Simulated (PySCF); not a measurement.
**C4H7NS: runs on many settings**

Which settings matter for C4H7NS (`C=C/N=C/SC`)?

The runs use PySCF 2.14.0, with density-fitted response routines of our own; the level of theory stands in each step. All values are computed, except where a source is named. Atoms are numbered from 0 throughout.

## 1. Starting geometry

13 atoms, charge 0, multiplicity 1; geometry from: GFN2-xTB.

Bonds of the start (Å): C0–C1 1.33, C1–N2 1.38, N2–C3 1.27, C3–S4 1.72, S4–C5 1.81, C0–H6 1.07, C0–H7 1.08, C1–H8 1.09, C3–H9 1.10, C5–H10 1.08, C5–H11 1.08, C5–H12 1.08.

## 2. J couplings: CAM-B3LYP/IGLO-II

What the job is given:

```
{"job": {"kind": "j", "xc": "CAM-B3LYP", "basis": "IGLO-II", "scf": {"conv": 1e-11}}, "charge": 0, "multiplicity": 1}
C     -2.430720     0.763405    -0.278734
C     -1.615866    -0.252490    -0.542236
N     -0.290813    -0.199132    -0.178190
C      0.481153    -1.171719    -0.432800
S      2.148532    -1.142298     0.005688
C      2.240900     0.490639     0.786008
H     -3.468838     0.739199    -0.555773
H     -2.066125     1.642434     0.222349
H     -1.972811    -1.151520    -1.050701
H      0.192836    -2.100347    -0.936980
H      3.265973     0.633422     1.110049
H      1.953782     1.239045     0.055190
H      1.557608     0.509848     1.628259
```

With the program's defaults for keys left out, this is: CAM-B3LYP/IGLO-II indirect spin-spin coupling, non-relativistic, gas phase.

Run with:

```console
$ OMP_NUM_THREADS=1 python probes_run.py task.json out
```

This one command runs all jobs of the session in turn.

Output:

```text
final grid: 105176 points
cycle   1  E = -609.4154653187  dE =  8.522e-01  |g| = 4.494e-01  |ddm| = 2.874e+00
cycle   2  E = -609.3931485893  dE =  2.232e-02  |g| = 5.742e-01  |ddm| = 7.816e-01
cycle   3  E = -609.4630026308  dE = -6.985e-02  |g| = 6.699e-02  |ddm| = 4.434e-01
cycle   4  E = -609.4638815978  dE = -8.790e-04  |g| = 3.308e-02  |ddm| = 6.611e-02
cycle   5  E = -609.4641068388  dE = -2.252e-04  |g| = 1.128e-02  |ddm| = 2.873e-02
cycle   6  E = -609.4641395123  dE = -3.267e-05  |g| = 2.905e-03  |ddm| = 1.068e-02
cycle   7  E = -609.4641421506  dE = -2.638e-06  |g| = 8.703e-04  |ddm| = 3.793e-03
cycle   8  E = -609.4641425076  dE = -3.570e-07  |g| = 4.044e-04  |ddm| = 1.683e-03
cycle   9  E = -609.4641425569  dE = -4.927e-08  |g| = 9.743e-05  |ddm| = 5.399e-04
cycle  10  E = -609.4641425612  dE = -4.269e-09  |g| = 2.611e-05  |ddm| = 2.102e-04
cycle  11  E = -609.4641425614  dE = -2.133e-10  |g| = 1.090e-05  |ddm| = 3.592e-05
cycle  12  E = -609.4641425614  dE = -4.161e-11  |g| = 2.869e-06  |ddm| = 2.113e-05
cycle  13  E = -609.4641425614  dE = -9.095e-13  |g| = 8.364e-07  |ddm| = 4.091e-06
converged SCF energy = -609.4641425614

Indirect spin-spin couplings (Hz)
  i      j    bonds     total        FC       PSO       DSO        SD
  0 C    1 C    1     85.707    94.900    -9.357     0.164         -
  0 C    2 N    2     -7.949    -9.312     0.105     0.011     1.247
  0 C    3 C    3     11.745    11.044     0.802    -0.102         -
  0 C    4 S    4      0.225     0.028     0.215    -0.018         -
  0 C    6 H    1    150.437   149.586     0.268     0.583         -
  0 C    7 H    1    153.431   152.726     0.073     0.632         -
  0 C    8 H    2      6.897     8.425    -1.002    -0.526         -
  0 C    9 H    4     -1.203    -1.337     0.458    -0.324         -
  0 C   11 H    6      0.323     0.357    -0.036     0.002         -
  0 C   12 H    6      0.324     0.359    -0.036     0.001         -
  1 C    2 N    1     -3.121    -4.066     2.094    -0.100    -1.049
  1 C    3 C    2     -2.279    -2.287     0.044    -0.035         -
  1 C    4 S    3      1.671     1.493     0.200    -0.022         -
  1 C    5 C    4      0.410     0.416     0.036    -0.043         -
  1 C    6 H    2      2.033     3.773    -1.266    -0.475         -
  1 C    7 H    2     -5.773    -3.919    -1.395    -0.460         -
  1 C    8 H    1    149.522   148.667    -0.140     0.996         -
  1 C    9 H    3     12.444    12.596    -0.200     0.049         -
  1 C   11 H    5     -0.454    -0.433     0.064    -0.086         -
  1 C   12 H    5     -0.456    -0.435     0.065    -0.087         -
  2 N    3 C    1     -8.581   -13.098     6.825    -0.095    -2.213
  2 N    4 S    2     -1.156    -1.681     1.518     0.003    -0.996
  2 N    5 C    3     -6.082    -6.242     0.177    -0.028     0.012
  2 N    6 H    3     -8.799    -8.941    -0.051     0.198    -0.005
  2 N    7 H    3     -4.686    -4.860     0.256    -0.056    -0.026
  2 N    8 H    2      1.488     1.046     0.302     0.137     0.003
  2 N    9 H    2      3.678     2.530     0.940     0.210    -0.002
  2 N   10 H    4     -1.064    -1.187    -0.016     0.115     0.024
  2 N   11 H    4     -0.418    -0.487     0.214    -0.163     0.018
  2 N   12 H    4     -0.419    -0.489     0.213    -0.162     0.018
  3 C    4 S    1    -23.535   -18.638    -4.943     0.046         -
  3 C    5 C    2     -0.669    -0.367    -0.300    -0.002         -
  3 C    7 H    4     -1.441    -1.626     0.497    -0.312         -
  3 C    8 H    3      8.216     8.525    -0.416     0.107         -
  3 C    9 H    1    166.269   165.902    -0.800     1.167         -
  3 C   10 H    3      7.684     7.905     0.269    -0.490         -
  3 C   11 H    3      1.295     1.505    -0.254     0.044         -
  3 C   12 H    3      1.260     1.470    -0.252     0.042         -
  4 S    5 C    1    -14.929   -16.009     1.048     0.031         -
  4 S    6 H    5     -0.186    -0.218     0.105    -0.072         -
  4 S    7 H    5     -0.166    -0.203     0.082    -0.045         -
  4 S    9 H    2     16.929    17.737    -0.751    -0.057         -
  4 S   10 H    2      8.637     8.262     0.421    -0.046         -
  4 S   11 H    2      0.286     0.017     0.317    -0.048         -
  4 S   12 H    2      0.285     0.020     0.314    -0.048         -
  5 C    7 H    6      0.153     0.143    -0.051     0.061         -
  5 C    8 H    5      0.498     0.536     0.219    -0.257         -
  5 C    9 H    3      2.591     2.721     0.385    -0.515         -
  5 C   10 H    1    129.872   128.577     0.580     0.715         -
  5 C   11 H    1    140.380   139.263     0.342     0.774         -
  5 C   12 H    1    140.409   139.292     0.343     0.774         -
  6 H    7 H    2     -2.490    -2.517     3.650    -3.623         -
  6 H    8 H    3      7.571     7.988     0.235    -0.652         -
  6 H    9 H    5      0.819     0.900     0.855    -0.937         -
  6 H   11 H    7     -0.355    -0.299     0.521    -0.576         -
  6 H   12 H    7     -0.356    -0.301     0.522    -0.577         -
  7 H    8 H    3     12.651    13.241     2.672    -3.261         -
  7 H    9 H    5      0.815     0.934     1.244    -1.363         -
  7 H   11 H    7     -0.217    -0.287    -0.625     0.695         -
  7 H   12 H    7     -0.219    -0.289    -0.621     0.690         -
  8 H    9 H    4     -0.363    -0.541    -1.541     1.719         -
  9 H   10 H    4      0.416     0.749     1.712    -2.046         -
  9 H   11 H    4     -0.913    -0.622     1.320    -1.612         -
  9 H   12 H    4     -0.913    -0.621     1.321    -1.612         -
 10 H   11 H    2    -11.730   -11.784     2.651    -2.597         -
 10 H   12 H    2    -11.700   -11.754     2.654    -2.600         -
 11 H   12 H    2    -11.536   -11.641     2.404    -2.299         -
```

Run time: 37 s. Hardware: 1 thread of Intel Xeon Platinum 8488C, shared host; peak memory 0.89 GiB.

Couplings of 1 Hz or more, nine at most for each number of bonds, with means over like pairs (isotopes 13C, 1H, 15N, 33S):

| pair | bonds | J (Hz) | Fermi contact (Hz) | dihedral (°) |
| --- | --- | --- | --- | --- |
| C3–H9 | 1 | 166.3 | 165.9 | – |
| C0–H7 | 1 | 153.4 | 152.7 | – |
| C0–H6 | 1 | 150.4 | 149.6 | – |
| C1–H8 | 1 | 149.5 | 148.7 | – |
| C5–H10 | 1 | 136.9 | 135.7 | – |
| C0–C1 | 1 | 85.7 | 94.9 | – |
| C3–S4 | 1 | -23.5 | -18.6 | – |
| S4–C5 | 1 | -14.9 | -16.0 | – |
| N2–C3 | 1 | -8.6 | -13.1 | – |
| S4–H9 | 2 | 16.9 | 17.7 | – |
| H10–H11 | 2 | -11.7 | -11.7 | – |
| C0–N2 | 2 | -7.9 | -9.3 | – |
| C0–H8 | 2 | 6.9 | 8.4 | – |
| C1–H7 | 2 | -5.8 | -3.9 | – |
| N2–H9 | 2 | 3.7 | 2.5 | – |
| S4–H10 | 2 | 3.1 | 2.8 | – |
| H6–H7 | 2 | -2.5 | -2.5 | – |
| C1–C3 | 2 | -2.3 | -2.3 | – |
| H7–H8 | 3 | 12.7 | 13.2 | -180 |
| C1–H9 | 3 | 12.4 | 12.6 | 0 |
| C0–C3 | 3 | 11.7 | 11.0 | -180 |
| N2–H6 | 3 | -8.8 | -8.9 | 180 |
| C3–H8 | 3 | 8.2 | 8.5 | 0 |
| H6–H8 | 3 | 7.6 | 8.0 | 0 |
| N2–C5 | 3 | -6.1 | -6.2 | 0 |
| N2–H7 | 3 | -4.7 | -4.9 | 0 |
| C3–H10 | 3 | 3.4 | 3.6 | – |
| C3–H7 | 4 | -1.4 | -1.6 | – |
| C0–H9 | 4 | -1.2 | -1.3 | – |

The spin-dipole term was solved for some atoms only; pairs without it lack that part.

The response was solved for the nuclei of C, H, N alone, so couplings that need other nuclei can be missing.

Quadrupole couplings from the field gradients of the same density:

| atom | isotope | eQq/h (MHz) | η |
| --- | --- | --- | --- |
| S4 | 33S | 37.5 | 0.93 |
| N2 | 14N | -4.929 | 0.15 |

## 3. Ultraviolet spectrum: BLYP/pcSseg-0

Same as in step 2 but for these lines:

```diff
@@ -1,2 +1,2 @@
-{"job": {"kind": "j", "xc": "CAM-B3LYP", "basis": "IGLO-II", "scf": {"conv": 1e-11}}, "charge": 0, "multiplicity": 1}
+{"job": {"kind": "uv", "xc": "BLYP", "basis": "pcSseg-0", "nstates": 25, "ntriplets": 5, "tda": false}, "charge": 0, "multiplicity": 1}
 C     -2.430720     0.763405    -0.278734
```

With the program's defaults for keys left out, this is: TDDFT BLYP/pcSseg-0, vertical, gas phase, core orbitals frozen in the response.

Output:

```text
coarse grid: 11376 points
cycle   1  E = -608.4375101432  dE =  5.730e-01  |g| = 4.825e-01  |ddm| = 3.800e+00
cycle   2  E = -608.1267116089  dE =  3.108e-01  |g| = 1.141e+00  |ddm| = 2.084e+00
cycle   3  E = -608.4893576070  dE = -3.626e-01  |g| = 2.163e-01  |ddm| = 1.639e+00
cycle   4  E = -608.5023151740  dE = -1.296e-02  |g| = 4.398e-02  |ddm| = 2.882e-01
cycle   5  E = -608.5025139388  dE = -1.988e-04  |g| = 3.109e-02  |ddm| = 8.596e-02
cycle   6  E = -608.5027736127  dE = -2.597e-04  |g| = 9.378e-03  |ddm| = 4.874e-02
cycle   7  E = -608.5027971584  dE = -2.355e-05  |g| = 2.353e-03  |ddm| = 1.435e-02
cycle   8  E = -608.5027986877  dE = -1.529e-06  |g| = 1.823e-04  |ddm| = 2.880e-03
final grid: 105176 points
cycle   9  E = -608.5218211384  dE = -1.659e-05  |g| = 5.155e-03  |ddm| = 2.441e-02
cycle  10  E = -608.5218099243  dE =  1.121e-05  |g| = 8.335e-03  |ddm| = 1.482e-02
cycle  11  E = -608.5218256247  dE = -1.570e-05  |g| = 2.779e-03  |ddm| = 1.204e-02
cycle  12  E = -608.5218277995  dE = -2.175e-06  |g| = 4.298e-04  |ddm| = 3.622e-03
cycle  13  E = -608.5218278479  dE = -4.837e-08  |g| = 1.028e-04  |ddm| = 6.486e-04
cycle  14  E = -608.5218278495  dE = -1.632e-09  |g| = 6.782e-05  |ddm| = 1.793e-04
cycle  15  E = -608.5218278509  dE = -1.360e-09  |g| = 1.009e-05  |ddm| = 9.369e-05
cycle  16  E = -608.5218278509  dE = -2.592e-11  |g| = 4.184e-06  |ddm| = 1.407e-05
converged SCF energy = -608.5218278509

Static polarisability (au): isotropic 70.153, principal 30.168 64.687 115.604

Singlet excitations
state   eV       nm        f      main configurations
  1   4.2652    290.7   0.00093   H-1->L 0.99
  2   4.8894    253.6   0.46940   H->L 0.90
  3   5.9506    208.4   0.05311   H-2->L 0.56, H->L+2 0.37
  4   5.9530    208.3   0.00022   H->L+1 0.99
  5   6.3778    194.4   0.00528   H-1->L+1 0.99
  6   6.5407    189.6   0.00286   H-3->L 0.96
  7   6.8129    182.0   0.00250   H->L+3 0.90
  8   6.9787    177.7   0.00272   H-1->L+2 0.92
  9   7.1564    173.2   0.10103   H->L+2 0.48, H-2->L 0.28, H-2->L+2 0.08
 10   7.4923    165.5   0.16363   H-1->L+3 0.95
 11   7.5133    165.0   0.00007   H->L+4 0.98
 12   7.6338    162.4   0.00001   H-2->L+1 0.86
 13   7.7695    159.6   0.00065   H->L+5 0.54, H-4->L 0.35, H-2->L+1 0.09
 14   7.7747    159.5   0.00004   H-4->L 0.57, H->L+5 0.40
 15   8.0414    154.2   0.02709   H-1->L+4 0.98
 16   8.0678    153.7   0.00056   H->L+6 0.53, H-6->L 0.43
 17   8.1045    153.0   0.03236   H-2->L+2 0.47, H-5->L 0.42
 18   8.1728    151.7   0.00002   H-6->L 0.54, H->L+6 0.36
 19   8.3461    148.6   0.11641   H-1->L+5 0.91
 20   8.4508    146.7   0.00176   H->L+7 0.86, H-2->L+3 0.13
 21   8.5380    145.2   0.00329   H-2->L+3 0.79, H->L+7 0.11
 22   8.6366    143.6   0.00647   H->L+9 0.71, H-1->L+6 0.12
 23   8.6647    143.1   0.00007   H->L+8 0.84
 24   8.7017    142.5   0.11817   H-1->L+6 0.63, H->L+9 0.15, H-1->L+7 0.10
 25   8.9078    139.2   0.00294   H-3->L+2 0.92

Triplet excitations (Tamm-Dancoff, eV): 3.1266 3.9269 4.8224 5.6184 5.6468
```

Wall time 10 s (1 thread of Intel Xeon Platinum 8488C, shared host); peak memory 0.38 GiB.

The orbitals next to the gap, with their largest atomic shares:

| orbital | eV | atoms |
| --- | --- | --- |
| HOMO−3 | -7.97 | S4 66 %, C5 15 %, C3 6 % |
| HOMO−2 | -6.90 | S4 33 %, C1 25 %, C0 20 % |
| HOMO−1 | -5.70 | N2 73 %, S4 6 %, H9 6 % |
| HOMO | -5.20 | S4 43 %, C0 27 %, N2 16 % |
| LUMO | -1.58 | C3 37 %, C0 29 %, N2 14 % |
| LUMO+1 | 0.62 | C5 42 %, S4 37 %, C3 6 % |
| LUMO+2 | 0.90 | C1 38 %, N2 28 %, C0 20 % |

With each of the 25 states as a Gaussian band of 0.4 eV half-width at 1/e, the curve within the window shown has maxima at 254 nm (ε 19,000), 208 nm (ε 2,300), 168 nm (ε 9,300), 147 nm (ε 9,100) L/(mol cm). Beyond the last state computed it falls off for lack of states. The curve at chosen wavelengths:

```json
{"nm": "135", "ε (L/mol/cm)": "1124"}
{"nm": "143", "ε (L/mol/cm)": "7765"}
{"nm": "151", "ε (L/mol/cm)": "8067"}
{"nm": "159", "ε (L/mol/cm)": "6206"}
{"nm": "167", "ε (L/mol/cm)": "9272"}
{"nm": "176", "ε (L/mol/cm)": "6113"}
{"nm": "184", "ε (L/mol/cm)": "2074"}
{"nm": "192", "ε (L/mol/cm)": "1011"}
{"nm": "200", "ε (L/mol/cm)": "1685"}
{"nm": "208", "ε (L/mol/cm)": "2260"}
{"nm": "216", "ε (L/mol/cm)": "1884"}
{"nm": "224", "ε (L/mol/cm)": "2079"}
{"nm": "232", "ε (L/mol/cm)": "5214"}
{"nm": "241", "ε (L/mol/cm)": "12391"}
{"nm": "249", "ε (L/mol/cm)": "17931"}
{"nm": "257", "ε (L/mol/cm)": "18609"}
{"nm": "265", "ε (L/mol/cm)": "14644"}
{"nm": "273", "ε (L/mol/cm)": "9171"}
{"nm": "281", "ε (L/mol/cm)": "4764"}
{"nm": "289", "ε (L/mol/cm)": "2131"}
{"nm": "297", "ε (L/mol/cm)": "850"}
{"nm": "306", "ε (L/mol/cm)": "277"}
{"nm": "314", "ε (L/mol/cm)": "100"}
{"nm": "322", "ε (L/mol/cm)": "37"}
{"nm": "330", "ε (L/mol/cm)": "14"}
{"nm": "338", "ε (L/mol/cm)": "6"}
```

Further results of this job:

| property | computed |
| --- | --- |
| dipole moment (D) | 0.28 |
| polarisability (Å³) | 10.40 |
| HOMO–LUMO gap (eV) | 3.63 |
| −ε(HOMO) (eV) | 5.20 |

## 4. Nuclear shieldings: PBE0/pcSseg-1

Same as in step 3 but for these lines:

```diff
@@ -1,2 +1,2 @@
-{"job": {"kind": "uv", "xc": "BLYP", "basis": "pcSseg-0", "nstates": 25, "ntriplets": 5, "tda": false}, "charge": 0, "multiplicity": 1}
+{"job": {"kind": "nmr", "xc": "PBE0", "basis": "pcSseg-1", "pop": false, "grid": 4}, "charge": 0, "multiplicity": 1}
 C     -2.430720     0.763405    -0.278734
```

With the program's defaults for keys left out, this is: GIAO PBE0/pcSseg-1 NMR shielding, non-relativistic, gas phase.

Output:

```text
coarse grid: 11376 points
cycle   1  E = -609.0207616235  dE =  7.604e-01  |g| = 4.144e-01  |ddm| = 3.278e+00
cycle   2  E = -608.9419564631  dE =  7.881e-02  |g| = 7.017e-01  |ddm| = 1.012e+00
cycle   3  E = -609.0639277589  dE = -1.220e-01  |g| = 9.699e-02  |ddm| = 6.878e-01
cycle   4  E = -609.0661159186  dE = -2.188e-03  |g| = 2.992e-02  |ddm| = 1.013e-01
cycle   5  E = -609.0662714496  dE = -1.555e-04  |g| = 1.395e-02  |ddm| = 3.033e-02
cycle   6  E = -609.0663218254  dE = -5.038e-05  |g| = 3.223e-03  |ddm| = 1.407e-02
cycle   7  E = -609.0663242873  dE = -2.462e-06  |g| = 1.151e-03  |ddm| = 4.497e-03
final grid: 280960 points
cycle   8  E = -609.1037173741  dE = -1.866e-05  |g| = 1.027e-02  |ddm| = 2.627e-02
cycle   9  E = -609.1036846128  dE =  3.276e-05  |g| = 1.521e-02  |ddm| = 2.406e-02
cycle  10  E = -609.1037428458  dE = -5.823e-05  |g| = 2.510e-03  |ddm| = 1.635e-02
cycle  11  E = -609.1037442393  dE = -1.394e-06  |g| = 3.121e-04  |ddm| = 1.967e-03
cycle  12  E = -609.1037442607  dE = -2.137e-08  |g| = 1.004e-04  |ddm| = 3.678e-04
cycle  13  E = -609.1037442626  dE = -1.933e-09  |g| = 4.843e-05  |ddm| = 1.140e-04
cycle  14  E = -609.1037442632  dE = -6.173e-10  |g| = 1.303e-05  |ddm| = 5.554e-05
converged SCF energy = -609.1037442632

GIAO shielding tensors (ppm)
atom      isotropic    diamagn.    paramagn.     s11        s22        s33       span
  0 C       66.716     253.848    -187.132    -35.470     77.160    158.458    193.928
  1 C       36.212     253.185    -216.973    -70.457     62.920    116.174    186.631
  2 N      -78.455     331.585    -410.040   -351.175   -129.886    245.696    596.871
  3 C       22.705     255.559    -232.854    -62.205     21.534    108.788    170.993
  4 S      437.132    1056.250    -619.119    178.014    437.418    695.963    517.949
  5 C      167.994     250.687     -82.693    160.785    163.924    179.273     18.488
  6 H       26.560      28.429      -1.869     24.665     25.883     29.131      4.467
  7 H       25.930      31.931      -6.002     23.632     24.909     29.248      5.615
  8 H       24.703      29.975      -5.271     23.324     23.522     27.264      3.940
  9 H       23.527      30.458      -6.932     21.774     23.119     25.687      3.913
 10 H       29.827      28.252       1.575     25.052     27.155     37.274     12.222
 11 H       29.021      31.088      -2.067     24.340     26.596     36.127     11.787
 12 H       29.026      31.098      -2.072     24.345     26.587     36.146     11.801
```

Run time: 26 s. Hardware: 1 thread of Intel Xeon Platinum 8488C, shared host; peak memory 0.74 GiB.

The references, computed at this level on geometries of the same kind, shield at (ppm): ¹H TMS 31.72, ¹³C TMS 186.9, ¹⁵N NH3 267.7, ³³S CS2 504. Their shielding less the atom's gives the shift. The references are single molecules in the gas phase, so shifts against H2O, NH3, PH3, H3PO4 or CFCl3 are not on the usual liquid scales and can be off by tens of ppm. Atoms listed in one row are averaged.

| atoms | environment | σ (ppm) | δ (ppm) | δ scaled to CDCl3 |
| --- | --- | --- | --- | --- |
| C3 | C=N carbon | 22.7 | 164.2 | 154.0 |
| C1 | alkene CH | 36.2 | 150.7 | 145.2 |
| C0 | terminal =CH2 carbon | 66.7 | 120.2 | 115.4 |
| C5 | methyl carbon bonded to S | 168.0 | 18.9 | 12.2 |
| H9 | hydrogen on a C=N carbon | 23.53 | 8.19 | 7.83 |
| H8 | hydrogen on an alkene CH | 24.70 | 7.01 | 6.72 |
| H7 | hydrogen on a terminal =CH2 carbon | 25.93 | 5.79 | 5.56 |
| H6 | hydrogen on a terminal =CH2 carbon | 26.56 | 5.16 | 4.97 |
| H10, H11, H12 | hydrogen on a methyl carbon bonded to S | 29.29 | 2.43 | 2.39 |
| N2 | imine nitrogen | -78.5 | 346.2 | – |
| S4 | sulfide sulfur | 437 | 67 | – |

The scaled column applies a straight-line fit of computed shieldings to shifts measured in CDCl3, with any fitted terms for Cl, Br or S neighbours (root-mean-square error 0.16 ppm for H, 1.9 ppm for C).

(Continued in part 2 of 2.)
